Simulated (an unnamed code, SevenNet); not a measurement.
# Fluorite BaF2: properties by level of theory

```
level (code)   equilibrium lattice constant a (Å)  elastic constant C11 (GPa)  elastic constant C44 (GPa)  polycrystal shear modulus (GPa)
-------------  ----------------------------------  --------------------------  --------------------------  -------------------------------
SevenNet-0                                  6.274                        97.1                        26.4                             26.3
LDA (unnamed code)                                6.045                         106                        28.9                             27.6
PBE0 (unnamed code)                               6.205                        93.0                        25.6                             25.9
```

The unnamed code's density-functional and Hartree–Fock values are scalar-relativistic unless marked +SOC, with PAW data made under PBE.

Computed values are for the static lattice.

The unnamed code is a program for electronic structure.
